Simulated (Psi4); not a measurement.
# PBE0/6-311+G(d,p) (sweep point 8) run of Cl2 (SMILES ClCl)

Aim: the vertical electron affinity of Cl2 at PBE0/6-311+G** (sweep point 8), from 2 runs. 

Program for the calculation: Psi4 1.11.

4 further runs of the same task are left out: 4 set aside as unsound or not needed.

### Step 1. The system as given

The species is Cl2 (2 atoms), meant as a singlet with charge 0. SMILES: `ClCl`. The coordinates come from a GFN2-xTB relaxation.

Bond lengths: Cl1–Cl2 2.016 Å.

### Step 2. The energy at PBE0/6-311+G(d,p) (sweep point 8)

Input file job.dat:

```
memory 1600 mb

molecule m {
  0 1
  Cl     1.62488101    -0.54104749     0.83310466
  Cl    -1.62488101     0.54104749    -0.83310466
  units bohr
  symmetry c1
}

set basis 6-311+G**
set reference rks
set puream true
set scf_type pk
set dft_radial_points 250
set dft_spherical_points 1202

energy("pbe0")
```

Started as:

```sh
$ psi4 -n 1 job.dat job.out
```

job.out:

```text
[...]
  Running in c1 symmetry.
[...]
  Nuclear repulsion =   75.873834040396886
[...]
  Multiplicity = 1
[...]
  Nalpha       = 17
  Nbeta        = 17
[...]
    Number of basis functions: 60
[...]
   @RKS iter   1:  -920.06067798331981   -6.26503e-02   3.52356e-03 ADIIS/DIIS
[...]
   @RKS iter   6:  -920.07316439558917   -3.51415e-08   1.34790e-07 DIIS
[...]
    Orbital Energies [Eh]
    ---------------------
    Doubly Occupied:
       1A   -101.789333     2A   -101.789333     3A     -9.595793
       4A     -9.595781     5A     -7.336656     6A     -7.336521
       7A     -7.321065     8A     -7.321065     9A     -7.321057
      10A     -7.321057    11A     -0.965864    12A     -0.797130
      13A     -0.493080    14A     -0.426823    15A     -0.426823
      16A     -0.326643    17A     -0.326643
[...]
  @RKS Final Energy:  -920.07316439558917
   => Energetics <=
    Nuclear Repulsion Energy =             75.8738340403968863
    One-Electron Energy =               -1420.9611218880759225
    Two-Electron Energy =                 467.3959034070161351
    DFT Exchange-Correlation Energy =     -42.3817799549261665
    Empirical Dispersion Energy =           0.0000000000000000
    VV10 Nonlocal Energy =                  0.0000000000000000
    Total Energy =                       -920.0731643955891741
[...]
 Multipole Moments:
 ------------------------------------------------------------------------------------
     Multipole            Electronic (a.u.)      Nuclear  (a.u.)        Total (a.u.)
 ------------------------------------------------------------------------------------
 L = 1.  Multiply by 2.5417464519 to convert [e a0] to [Debye]
 Dipole X            :          0.0000000            0.0000000            0.0000000
 Dipole Y            :          0.0000000            0.0000000            0.0000000
 Dipole Z            :         -0.0000000            0.0000000           -0.0000000
 Magnitude           :                                                    0.0000000
[...]
```

It took 9.3 s on 1 thread of Intel Xeon Platinum 8488C (Sapphire Rapids), shared host; peak memory 1 GiB.

### Step 3. The doublet anion, same level

Input file calc.dat:

```
memory 1600 MB

molecule geom {
  -1 2
  Cl     1.62488101    -0.54104749     0.83310466
  Cl    -1.62488101     0.54104749    -0.83310466
  units au
  symmetry c1
}

set basis 6-311+G**
set reference uks
set puream true
set scf_type pk
set dft_radial_points 250
set dft_spherical_points 1202
set maxiter 150

E, wfn = energy('pbe0', return_wfn=True)
print_variables()
```

Started as:

```sh
$ psi4 calc.dat calc.out -n 1
```

calc.out:

```text
[...]
  Running in c1 symmetry.
[...]
  Nuclear repulsion =   75.873834040396886
[...]
  Multiplicity = 2
[...]
  Nalpha       = 18
  Nbeta        = 17
[...]
    Number of basis functions: 60
[...]
   @UKS iter   1:  -920.02919033664591   -3.11626e-02   6.79560e-03 DIIS/ADIIS
[...]
   @UKS iter   7:  -920.11508082693058   -3.59514e-08   7.34746e-07 DIIS
[...]
   @S^2 Observed:                7.518206906E-01
[...]
    Orbital Energies [Eh]
    ---------------------
    Alpha Occupied:
       1A   -101.486958     2A   -101.486957     3A     -9.298177
       4A     -9.298160     5A     -7.037543     6A     -7.037416
       7A     -7.024814     8A     -7.024814     9A     -7.024812
      10A     -7.024812    11A     -0.695175    12A     -0.535683
      13A     -0.240402    14A     -0.167575    15A     -0.167575
      16A     -0.067870    17A     -0.067870    18A      0.041276
    Alpha Virtual:
      19A      0.193062    20A      0.201323    21A      0.223037
      22A      0.223037    23A      0.248649    24A      0.248649
      25A      0.249689    26A      0.335314    27A      0.604070
[...]
  @UKS Final Energy:  -920.11508082693058
   => Energetics <=
    Nuclear Repulsion Energy =             75.8738340403968863
    One-Electron Energy =               -1430.7131767657633645
    Two-Electron Energy =                 477.3404372660356216
    DFT Exchange-Correlation Energy =     -42.6161753675996735
    Empirical Dispersion Energy =           0.0000000000000000
    VV10 Nonlocal Energy =                  0.0000000000000000
    Total Energy =                       -920.1150808269305799
[...]
 Multipole Moments:
 ------------------------------------------------------------------------------------
     Multipole            Electronic (a.u.)      Nuclear  (a.u.)        Total (a.u.)
 ------------------------------------------------------------------------------------
 L = 1.  Multiply by 2.5417464519 to convert [e a0] to [Debye]
 Dipole X            :          0.0000000            0.0000000            0.0000000
 Dipole Y            :         -0.0000000            0.0000000           -0.0000000
 Dipole Z            :          0.0000000            0.0000000            0.0000000
 Magnitude           :                                                    0.0000000
[...]
```

It took 13 s on 1 thread of Intel Xeon Platinum 8488C (Sapphire Rapids), shared host; peak memory 1 GiB.

### Step 4. Outcome

At PBE0/6-311+G** (sweep point 8):

| quantity | value |
| --- | --- |
| singlet Cl2: total energy | -920.07316 Eh |
| singlet Cl2: dipole moment | 0.00 D |
| singlet Cl2: HOMO energy | -8.89 eV |
| singlet Cl2: LUMO energy | -3.53 eV |
| singlet Cl2: HOMO–LUMO gap | 5.36 eV |
| doublet anion: total energy | -920.11508 Eh |
| doublet anion: HOMO energy (highest over α and β) | 1.12 eV |
| doublet anion: LUMO energy (lowest over α and β) | 3.99 eV |
| doublet anion: ⟨S²⟩ | 0.752 |
| vertical electron affinity (to the doublet anion) | 1.141 eV |

**Reading.** At fixed nuclei the extra electron is bound by 1.14 eV (26 kcal/mol). The HOMO (doublet anion) lies at positive energy, 1.12 eV; only total energies tell whether the electron is bound.
